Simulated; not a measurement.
Harmonic frequencies (cm⁻¹) at PBE0-D4/def2-TZVP from the program: 84, 98, 207, 245, 260, 390, 397, 593, 745, 830, 838, 936, 945, 1036, 1085, 1127, 1135, 1238, 1264, 1326, 1334, 1357, 1404, 1409, 1459, 1479, 1487, 1492, 1502, 2380, 3036, 3045, 3052, 3060, 3072, 3097, 3107, 3118, 3127.

Each molecule was computed in one conformer, which needn't be the lowest.

Q: Which molecule is it?
A. `CCCCC#N`
B. `CC(=O)N(C)C`
C. `CC(C)(C)C#N`
D. `CCCCS`

A: A.

Wall-clock times of runs on species here: PBE0-D4/def2-TZVP vibrational analysis (4 runs), 1.8 to 5.7 min each. They ran on 2 to 4 threads of AMD EPYC 7R13 or Arm Neoverse V1, plus one NVIDIA H100 GPU for 3 of the runs. Shared hosts and GPUs; development build.
